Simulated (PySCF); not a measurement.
## What builds the electron affinity along the halogens

Calculated with PySCF 2.14 from differences of total energies of unrestricted determinants, without spin-orbit coupling. Each column adds one step, in eV (sums use unrounded values): valence MP2, valence CCSD, valence triples, then the next inner shell at CCSD(T) (Cl 2s 2p, Br 3s 3p 3d, I 4s 4p 4d, At 5s 5p 5d). References (photodetachment measurements) marked * lie between the lowest fine-structure levels; the others compare directly ((s) semi-empirical, (t) theoretical).

```tsv
element	UHF	+ MP2	+ CCSD	+ (T)	+ inner shell	sum	reference
Cl [Ar] → [Ne] 3s2 3p5 (def2-TZVPPD, non-relativistic)	2.382	1.204	-0.213	0.080	0.001	3.455	3.613 *
Br [Kr] → [Ar] 3d10 4s2 4p5 (def2-TZVPPD, non-relativistic)	2.409	0.997	-0.137	0.064	0.009	3.342	3.364 *
I [Xe] → [Kr] 4d10 5s2 5p5 (def2-TZVPPD with the def2 core potential (28 electrons), ECP)	2.311	0.842	-0.102	0.055	0.025	3.130	3.059 *
At [Rn] → [Xe] 4f14 5d10 6s2 6p5 (def2-TZVPPD with the def2 core potential (60 electrons), ECP)	2.129	0.803	-0.070	0.056	0.039	2.957	2.416 *
```

What remains against the references is mostly basis incompleteness and, for starred values, spin-orbit coupling.

These are valence bases, so the inner-shell step is incomplete.
